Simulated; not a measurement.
A nudged elastic band was laid between two geometries of CH3FS2 (7 atoms, charge 0, multiplicity 1).

Theory: RKS PBE-D4/def2-SVP.

| Property | Result |
| --- | --- |
| movable images | 5 |
| climbing image | yes |
| spring | 5.0 eV/Å² |
| optimiser | quadratic models (default) |
| start path | IDPP |
| force threshold | 0.05 eV/Å |
| iteration limit | 60 |
| end points | relaxed |

Initial state:

```xyz
7
Properties=species:S:1:pos:R:3
F -1.248 -0.194 1.007
C -0.603 0.713 0.203
S 0.138 -0.040 -1.280
S 1.785 -1.045 -0.475
H -1.332 1.456 -0.197
H 0.190 1.227 0.787
H 1.131 -2.185 -0.091
```

Final state:

```xyz
7
Properties=species:S:1:pos:R:3
F -1.645 -0.048 0.951
C -0.697 0.635 0.235
S -0.064 -0.281 -1.209
S 1.132 -1.750 -0.324
H -1.142 1.558 -0.206
H 0.151 0.901 0.903
H 2.327 -1.083 -0.396
```

(1) What changes between the two ends?

(2) What energy profile does the band end with?

(3) What is the geometry of the highest image?

(4) What are the harmonic wavenumbers there?

Results:

(1) No bond is made or broken. The dihedral C2–S3–S4–H7 goes from 84 to -94°.

(2) The run converged. The highest image is number 3 of 0 to 6, 0.284 eV above the first end and 0.248 eV above the last; the last end lies 0.036 eV above the first. A vibrational analysis at the climbing image gives one clearly imaginary mode, 262i cm⁻¹: a first-order saddle point.

```json
{"image": "0", "path coordinate (Å)": "0.00", "energy (eV)": "0.000", "dihedral C2–S3–S4–H7 (°)": "84"}
{"image": "1", "path coordinate (Å)": "0.51", "energy (eV)": "0.058", "dihedral C2–S3–S4–H7 (°)": "110"}
{"image": "2", "path coordinate (Å)": "1.02", "energy (eV)": "0.208", "dihedral C2–S3–S4–H7 (°)": "142"}
{"image": "3", "path coordinate (Å)": "1.53", "energy (eV)": "0.284", "dihedral C2–S3–S4–H7 (°)": "175"}
{"image": "4", "path coordinate (Å)": "2.02", "energy (eV)": "0.223", "dihedral C2–S3–S4–H7 (°)": "-154"}
{"image": "5", "path coordinate (Å)": "2.50", "energy (eV)": "0.100", "dihedral C2–S3–S4–H7 (°)": "-123"}
{"image": "6", "path coordinate (Å)": "2.98", "energy (eV)": "0.036", "dihedral C2–S3–S4–H7 (°)": "-94"}
```

(3) 
```xyz
7
Properties=species:S:1:pos:R:3
F -1.209 0.581 1.291
C -0.522 0.894 0.146
S -0.218 -0.506 -0.956
S 1.319 -1.469 0.195
H -1.119 1.592 -0.484
H 0.445 1.372 0.417
H 1.366 -2.532 -0.656
```

(4) 262i, 95, 212, 379, 456, 694, 800, 926, 1049, 1208, 1284, 1392, 2618, 2956, 3025 cm⁻¹.

Run time: 34 s on 1 thread of AMD EPYC 9R45 96-Core Processor (Zen 5), on a shared host, peak memory 0.16 GiB.
